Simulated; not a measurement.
Methyl formate cation, C2H4O2, charge +1, doublet, at a GFN2-xTB geometry (a state made from the parent by changing its charge; the spin is typed, not shown lowest). Base run: B3LYP/def2-SV(P) run with an electronic-structure code.

Geometry (Å):
```xyz
8

C     -1.4272    -0.3448    -0.0628
O     -0.1083    -0.8033     0.0598
C      0.8837     0.0353    -0.0400
O      0.9613     1.2078     0.0958
H     -1.8053    -0.4170    -1.0997
H     -2.0345    -1.0816     0.4916
H     -1.5351     0.6919     0.2810
H      1.8123    -0.5726    -0.3006
```
Charge +1, spin multiplicity 2.
Orbitals are unrestricted.
All else is at the program's defaults.
Base energy -228.47876 Eh.

Variants of this job, named by their change:

```
change                                                           ΔE vs base (kcal/mol)  <S^2>
---------------------------------------------------------------  ---------------------  -----
base                                                                             0.000  0.758
charge = 1; multiplicity = 6                                                     390.3  8.762
charge = 2; multiplicity = 1                                                         …  0.000
charge = 3; multiplicity = 2                                                    1064.8  1.386
charge = 0; multiplicity = 1                                                    -248.2  0.000
charge = 1; multiplicity = 4                                                         …      …
charge = 1; multiplicity = 4; reference = restricted open-shell                      …  3.750
charge = 1; multiplicity = 6; reference = restricted open-shell                  394.2  8.750
charge = 2; multiplicity = 3                                                     430.6  2.015
reference = restricted open-shell                                                 1.42  0.750
```

Q: What belongs in the gaps?

A: 
- charge = 2; multiplicity = 1, ΔE vs base (kcal/mol): 454.3
- charge = 1; multiplicity = 4, ΔE vs base (kcal/mol): 132.4
- charge = 1; multiplicity = 4, <S^2>: 3.759
- charge = 1; multiplicity = 4; reference = restricted open-shell, ΔE vs base (kcal/mol): 135.3

All states are at the same geometry, so the differences are vertical. Another spin state of an ion may lie lower. Anions depend strongly on diffuse functions, and one that lies above the neutral species isn't bound at this level. A row whose <S^2> is well above S(S+1) is a mixture of spin states.
